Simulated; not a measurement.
Zinc-blende HgSe was calculated with PBE (plane waves, PAW).

Settings: plane-wave cutoff 520 eV, 20×20×20 k mesh, Fermi–Dirac smearing 0.05 eV, perturbation theory, scalar-relativistic PAW data made under PBE.

The cell has the measured lattice parameters. Conventional cell: a = 6.0850 Å, b = 6.0850 Å, c = 6.0850 Å, α = 90.00°, β = 90.00°, γ = 90.00°.

```cif
data_HgSe
_chemical_formula_sum 'Hg1 Se1'
_space_group_name_H-M_alt 'P 1'
_space_group_IT_number 1
_cell_length_a 4.30274
_cell_length_b 4.30274
_cell_length_c 4.30274
_cell_angle_alpha 60.000
_cell_angle_beta 60.000
_cell_angle_gamma 60.000
loop_
_space_group_symop_operation_xyz
  'x, y, z'
loop_
_atom_site_label
_atom_site_type_symbol
_atom_site_fract_x
_atom_site_fract_y
_atom_site_fract_z
_atom_site_occupancy
Hg1 Hg 0.00000 0.00000 0.00000 1
Se1 Se 0.75000 0.75000 0.75000 1
```

Harmonic phonon frequencies (cm⁻¹; i marks an imaginary mode; at Γ without the LO shift):

```tsv
q point	frequencies
Γ	0 0 0 135 135 135
X	14i 14i 102 176 179 179
L	[?]
```

Q: What belongs in the gaps?

A: 
- L, frequencies: 12 12 88 158 158 187

Note: the solid has no gap at this level, which affects its response; the cell isn't this level's own, so it is under some stress, which shifts stiffness and frequencies.

The program is a quantum-chemistry and plane-wave code.
